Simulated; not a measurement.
CH₅OPS, SMILES `OCSP`. Charge 0, multiplicity 1.

```json
{"atom": "O1", "x (Å)": "0.106", "y (Å)": "-0.327", "z (Å)": "1.604"}
{"atom": "C2", "x (Å)": "-0.221", "y (Å)": "0.758", "z (Å)": "0.803"}
{"atom": "S3", "x (Å)": "-1.374", "y (Å)": "0.401", "z (Å)": "-0.571"}
{"atom": "P4", "x (Å)": "-0.246", "y (Å)": "-0.780", "z (Å)": "-1.880"}
{"atom": "H5", "x (Å)": "0.624", "y (Å)": "-0.949", "z (Å)": "1.083"}
{"atom": "H6", "x (Å)": "0.661", "y (Å)": "1.243", "z (Å)": "0.370"}
{"atom": "H7", "x (Å)": "-0.754", "y (Å)": "1.475", "z (Å)": "1.430"}
{"atom": "H8", "x (Å)": "0.231", "y (Å)": "-1.776", "z (Å)": "-0.980"}
{"atom": "H9", "x (Å)": "0.973", "y (Å)": "-0.044", "z (Å)": "-1.860"}
```

(1) List the harmonic frequencies (cm⁻¹, unscaled) at PBE0-D4/def2-TZVP. (An estimate is asked.)

(2) Is this a minimum?

(3) Give the ideal-gas thermochemistry at 298.15 K and 1 bar (rigid rotor, harmonic oscillator; point group C1, symmetry number 1).

(4) And at 400, 500, 600, 800 and 1000 K?

## Answers

(1) The program gave: 87, 202, 233, 334, 416, 500, 680, 798, 812, 925, 1101, 1124, 1193, 1319, 1394, 1471, 2358, 2374, 3038, 3127, 3832.

(2) Yes, all 21 modes are real.

(3) Zero-point energy 163.4 kJ/mol; H(298) − E = 181.6 kJ/mol; entropy 324.4 J/(mol·K), of which translation 165.8, rotation 110.2, vibration 48.5; G(298) − E = 84.8 kJ/mol. Modes under 100 cm⁻¹ are hindered rotations or soft bends, so the harmonic entropy is rough.

(4) 
| T (K) | H − E (kJ/mol) | S (J/mol/K) | G − E (kJ/mol) |
| --- | --- | --- | --- |
| 400 | 191.6 | 353.3 | 50.3 |
| 500 | 203.0 | 378.8 | 13.7 |
| 600 | 215.7 | 401.9 | -25.4 |
| 800 | 244.0 | 442.4 | -109.9 |
| 1000 | 275.2 | 477.2 | -202.0 |

Wall times of runs on this molecule (9 atoms): PBE0-D4/def2-TZVP relaxation, 86 s; PBE0-D4/def2-TZVP vibrational analysis, 4.5 min. They ran on 2 threads of Intel Xeon Platinum 8259CL. The hosts were shared, and the program was a development build.
